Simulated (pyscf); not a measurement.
**Routes from HO–Nb(F)(F)(F)–Cl**

The steps listed break two or three bonds and form at most two. Each was searched with GFN2-xTB (tblite) first. PySCF, gas phase, ωB97X-D3(BJ)/def2-SVP geometries. Energies: ωB97M-D3(BJ)/def2-TZVP, kJ/mol, from the reactant's lowest minimum found, singlet surface; ΔG‡ with ideal gas, 1 atm, RRHO with modes under 100 cm⁻¹ raised to 100, one conformer, R ln 2 for chiral ones without a mode under 150 cm⁻¹.

| products | type | ΔE‡ | ΔE | ΔG‡ 298 K | ΔG‡ 900 K | ν‡ (cm⁻¹) |
|---|---|---|---|---|---|---|
| O=Nb(F)(F)–F + HCl | elimination | 92.3 | +60.2 | 80.0 | 89.6 | 1192i |
| O=NbH(F)–F + F–Cl | multi-bond step | 737.9 | +527.8 | 722.6 | 726.4 | 546i |

Row 1: On the product side the descent ends in an adduct with a Cl–Nb contact, 28.0 kJ/mol under the separated species and 44.3 kJ/mol under the saddle at ωB97X-D3(BJ)/def2-TZVP. Row 2: On the product side the descent ends in a complex (not fully relaxed), 17.4 kJ/mol under the separated species and 219.9 kJ/mol under the saddle at ωB97X-D3(BJ)/def2-TZVP. 

Plain bond fissions and candidates not yet searched are not listed, and one of them may be faster. Each barrier is that of the saddle found; lower ones may exist. One closed-shell reference is unstable to symmetry breaking; treat the single-reference values with care. Elements past Kr carry the def2 core potentials, without spin-orbit coupling.
